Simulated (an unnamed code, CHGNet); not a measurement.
# Hexagonal BN: volume per atom by level of theory

No measured value is used here.

```json
[
 {"level (code)": "CHGNet 0.3.0", "value (Å³/atom)": "10.46"},
 {"level (code)": "LDA (unnamed code)", "value (Å³/atom)": "[?]"},
 {"level (code)": "PBE (unnamed code)", "value (Å³/atom)": "[?]"},
 {"level (code)": "RPBE (unnamed code)", "value (Å³/atom)": "13.57"},
 {"level (code)": "PBE-D4 (unnamed code)", "value (Å³/atom)": "8.92"},
 {"level (code)": "PBEsol-D3(BJ) (unnamed code)", "value (Å³/atom)": "[?]"},
 {"level (code)": "rVV10 (unnamed code)", "value (Å³/atom)": "9.11"},
 {"level (code)": "r²SCAN (unnamed code)", "value (Å³/atom)": "9.33"},
 {"level (code)": "r²SCAN-D4 (unnamed code)", "value (Å³/atom)": "8.92"},
 {"level (code)": "HSE06 (unnamed code)", "value (Å³/atom)": "10.85"},
 {"level (code)": "HSE06-D3(BJ) (unnamed code)", "value (Å³/atom)": "8.83"}
]
```

Problem. Some entries are withheld; supply them.

Solution. 
- LDA (unnamed code), value (Å³/atom): 8.71
- PBE (unnamed code), value (Å³/atom): 11.70
- PBEsol-D3(BJ) (unnamed code), value (Å³/atom): 8.68

CHGNet 0.3.0: the stacking is the same as in the first-principles cells, but the layers lie far apart, as under PBE, on whose data without a dispersion term it was trained. LDA: LDA has no dispersion term either, though it tends to give short spacings of layers, chains or molecules. PBE, RPBE, HSE06: for a layered or molecular solid the relaxed cell lies over 5 % above the published volume, where the minimum can be shallow. PBE, RPBE, r²SCAN, HSE06: the cell comes from a level without a dispersion term, which matters for the spacing of layers, chains or molecules. Cutoffs and k meshes differ between the levels. The unnamed code's density-functional and Hartree–Fock values are scalar-relativistic unless marked +SOC, with PAW data made under PBE.

Machine-learned potentials (CHGNet 0.3.0) are trained on DFT data: a solid inside that data is no test of them.
